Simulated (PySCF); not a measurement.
Identify the unknown among the candidates.

| technique | computed result |
| --- | --- |
| Dipole | 2.23 D [PBE0/def2-SVPD] |
| Rotational structure | rotational constants A, B, C: 25.645, 2.886, 2.594 GHz [GFN2-xTB] |
| UV, strongest line | among the 8 lowest singlet transitions: S2 at 6.14 eV (202 nm, f = 0.326) [TDDFT PBE0/def2-SVPD] |
| XPS | C1s 290.4, C1s 292.5, C1s 294.8, N1s 406.3, O1s 539.4 eV [ΔSCF SCAN, pcX-2 on the ionised atom, pcseg-1 elsewhere, spin-free X2C] |
| Polarisability | 47.6 au [PBE0/def2-SVPD] |
| Triplet | lowest triplet excitation (Tamm–Dancoff): 3.79 eV [TDA PBE0/def2-SVPD] |
| UV, first state | lowest singlet excitation: 5.85 eV (212 nm, f = 0.000) [TDDFT PBE0/def2-SVPD] |

Gas-phase values; electronic properties from PySCF, density fitting. Levels stand in brackets. The structure is a single GFN2-xTB conformer in the gas phase; no vibrational or solvent corrections.

Question: Which candidate is it?
A. `C=CN=C=O`
B. `c1cnoc1`
C. `c1cocn1`

Answer: A. It is `C=CN=C=O`. Numbering: `[CH2:1]=[CH:2][N:3]=[C:4]=[O:5]`. Its formula, C3H3NO, gives 3 degrees of unsaturation: 0 rings and 3 π bonds in the structure found. The core levels belong to: C1s 290.4 eV, terminal =CH2 carbon [C1]; C1s 292.5 eV, vinylic carbon bearing nitrogen [C2]; C1s 294.8 eV, isocyanate carbon [C4]; N1s 406.3 eV, isocyanate nitrogen [N3]; O1s 539.4 eV, oxygen bonded to C [O5]. The hole state at 292.5 eV has ⟨S²⟩ = 0.84 against 0.75, so that value is less sure. The hole state at 294.8 eV has ⟨S²⟩ = 0.85 against 0.75, so that value is less sure. The optimised geometry has point group Cs and is an asymmetric top.

The others, at the same levels:
- `c1cnoc1` fails: its computed core binding energies are C1s 291.2, C1s 291.9, C1s 292.5, N1s 406.2, O1s 540.8 eV, rotational constant A is 9.935 GHz (against 25.645 GHz) and smallest rotational constant is 4.952 GHz (against 2.594 GHz).
- `c1cocn1` fails: its computed core binding energies are C1s 291.5, C1s 292.2, C1s 293.0, N1s 405.2, O1s 540.8 eV, rotational constant A is 10.298 GHz (against 25.645 GHz) and smallest rotational constant is 5.028 GHz (against 2.594 GHz).

Each candidate is one conformer, not necessarily the lowest. Dipoles, sizes and rotational constants follow the conformer. The torsions of the flexible species, by atom-mapped SMILES:
- `[CH2:1]=[CH:2][N:3]=[C:4]=[O:5]`: C1–C2–N3–C4 0°

Run times: 6 timed runs behind this (inputs of 8 atoms) needed 6 to 25 s of wall time each (median 11 s), on one thread (processor not recorded). Among them: TDDFT PBE0/def2-SVPD, 6 s.
